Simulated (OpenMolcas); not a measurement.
# HS (SMILES [SH]) at 3 levels

Aim: a comparison of 3 runs (UHF/pcseg-0, UB3LYP/pcseg-0, UPBE/pcseg-0) of HS. 

The calculation is run with OpenMolcas 26.06.

## (1) Starting point

HS has 2 atoms, charge 0, and is taken as a doublet. As SMILES, `[SH]`. The shape is that of a GFN2-xTB optimisation.

Bond lengths: S1–H2 1.330 Å.

## (2) The energy at UHF/pcseg-0 (run 1)

File run.input:

```
&GATEWAY
  BasLib
  $CurrDir
  Coord
  2
  angstrom
  S        0.568010      -0.185670       0.292090
  H       -0.568010       0.185670      -0.292090
  Basis
  pcseg-0
  Group
  NoSym

&SEWARD

&SCF
  UHF
  Spin
  2
  Thresholds
  1e-10 1e-07 1e-07 1e-05
  PrOrbitals
  1 1
```

The basis set pcseg-0 is read from a file made from the Basis Set Exchange's data (not shown).

Launch:

```console
$ export MOLCAS_MEM=1860
$ pymolcas run.input > run.log
```

The log of the run:

```text
--- Start Module: gateway ---
[...]
--- Stop Module: gateway /rc=_RC_ALL_IS_WELL_ ---
--- Start Module: seward ---
[...]
      Basis functions           15
--- Stop Module: seward /rc=_RC_ALL_IS_WELL_ ---
--- Start Module: scf ---
[...]
       Convergence after  11 Iterations
[...]
::    Total SCF energy                               -397.5725402624
[...]
      Total spin, S                                     0.5011949620
[...]
      Total electronic charge=   17.000000
      Total            charge=   -0.000000
[...]
      Dipole Moment (debye):
      Origin of the operator (angstrom)=    0.5333   -0.1743    0.2742
                   X= -1.3399E+00               Y=  4.3800E-01               Z= -6.8905E-01           Total=  1.5691E+00
      Quadrupole Moment (debye*angstrom):
[...]
--- Stop Module: scf /rc=_RC_ALL_IS_WELL_ ---
[...]
```

Wall time 1.7 s (1 thread of Arm Neoverse V1, shared host); peak memory 0.37 GiB.

## (3) The energy at UB3LYP/pcseg-0 (run 2)

File run.inp:

```
&GATEWAY
BasLib=$CurrDir
Coord
2
angstrom
S        0.568010      -0.185670       0.292090
H       -0.568010       0.185670      -0.292090
Basis=pcseg-0
Group=NoSym
&SEWARD
GridInput
Grid=UltraFine
End of Grid
&SCF
UHF
Spin=2
KSDFT=B3LYP
Thresholds=1e-10 1e-07 1e-07 1e-05
PrOrbitals=1 1
```

The basis set pcseg-0 is read from a file made from the Basis Set Exchange's data (not shown).

Launch:

```console
$ export MOLCAS_MEM=1860
$ pymolcas run.inp > run.log
```

The log of the run:

```text
--- Start Module: gateway ---
[...]
--- Stop Module: gateway /rc=_RC_ALL_IS_WELL_ ---
--- Start Module: seward ---
[...]
      Basis functions           15
--- Stop Module: seward /rc=_RC_ALL_IS_WELL_ ---
--- Start Module: scf ---
[...]
       Convergence after  11 Iterations
[...]
::    Total KS-DFT energy                            -398.2806903077
[...]
      Total spin, S                                     0.5003281761
[...]
      Total electronic charge=   17.000000
      Total            charge=   -0.000000
[...]
      Dipole Moment (debye):
      Origin of the operator (angstrom)=    0.5333   -0.1743    0.2742
                   X= -1.2290E+00               Y=  4.0173E-01               Z= -6.3199E-01           Total=  1.4392E+00
      Quadrupole Moment (debye*angstrom):
[...]
--- Stop Module: scf /rc=_RC_ALL_IS_WELL_ ---
[...]
```

Wall time 3.6 s (1 thread of Arm Neoverse V1, shared host); peak memory 0.37 GiB.

## (4) The energy at UPBE/pcseg-0 (run 3)

File run.inp:

```
&GATEWAY
BasLib
$CurrDir
Coord
2
angstrom
S        0.568010      -0.185670       0.292090
H       -0.568010       0.185670      -0.292090
Basis
pcseg-0
Group
NoSym
&SEWARD
GridInput
Grid=UltraFine
End of Grid
&SCF
UHF
Spin
2
KSDFT
PBE
Thresholds
1e-10 1e-07 1e-07 1e-05
PrOrbitals
1 1
```

The basis set pcseg-0 is read from a file made from the Basis Set Exchange's data (not shown).

Launch:

```console
$ export MOLCAS_MEM=1860
$ pymolcas run.inp > run.log
```

The log of the run:

```text
--- Start Module: gateway ---
[...]
--- Stop Module: gateway /rc=_RC_ALL_IS_WELL_ ---
--- Start Module: seward ---
[...]
      Basis functions           15
--- Stop Module: seward /rc=_RC_ALL_IS_WELL_ ---
--- Start Module: scf ---
[...]
       Convergence after 117 Iterations
[...]
::    Total KS-DFT energy                            -398.0859915881
[...]
      Total spin, S                                     0.5003060304
[...]
      Total electronic charge=   17.000000
      Total            charge=   -0.000000
[...]
      Dipole Moment (debye):
      Origin of the operator (angstrom)=    0.5333   -0.1743    0.2742
                   X= -1.2675E+00               Y=  4.1431E-01               Z= -6.5178E-01           Total=  1.4842E+00
      Quadrupole Moment (debye*angstrom):
[...]
--- Stop Module: scf /rc=_RC_ALL_IS_WELL_ ---
[...]
```

It took 19 s on 1 thread of Arm Neoverse V1, shared host; peak memory 0.37 GiB.

## (5) The series

```tsv
run	level	integration grid	energy (Eh)	dipole moment (D)	HOMO energy (eV)	LUMO energy (eV)	wall time
1	UHF/pcseg-0	–	-397.572540	1.57	-10.28	0.30	1.7 s
2	UB3LYP/pcseg-0	UltraFine	-398.280690	1.44	-6.95	-4.81	3.6 s
3	UPBE/pcseg-0	UltraFine	-398.085992	1.48	-5.87	-5.71	19 s
```

## (6) Results

| quantity | value |
| --- | --- |
| run 3: total energy | -398.08599 Eh |
| run 3: dipole moment | 1.48 D |
| run 3: HOMO energy (highest over α and β) | -5.87 eV |
| run 3: LUMO energy (lowest over α and β) | -5.71 eV |
| run 3: ⟨S²⟩ | 0.751 |

The dipole moment (its size) runs from 1.44 D (UB3LYP/pcseg-0) to 1.57 D (UHF/pcseg-0). Totals of different functionals can't be ranked against each other. All runs together took 25 s, the longest 19 s.
